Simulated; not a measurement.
Input file for the program: R-CAM-B3LYP/def2-TZVPPD on CH3F (SMILES CF). Files ending in .json are basis or fitting sets from the Basis Set Exchange.

Input:
```yaml
crystal:
  periodic: [false, false, false]
  atoms:
    - {symbol: C, position_ang: [-0.44483365, -0.67094045, -0.35147418]}
    - {symbol: F, position_ang: [-0.20248953, 0.62266990, 0.09831044]}
    - {symbol: H, position_ang: [0.10371682, -0.82652412, -1.28111512]}
    - {symbol: H, position_ang: [-0.10544192, -1.37532102, 0.40875581]}
    - {symbol: H, position_ang: [-1.51571776, -0.78801950, -0.52142529]}
basis:
  gaussian:
    orbitals: def2-TZVPPD.json
hamiltonian:
  xc: {name: CAM-B3LYP}
scf: {lower_state_search: off}
```

Task: Predict the final total energy.

Result: -139.7586 hartree.
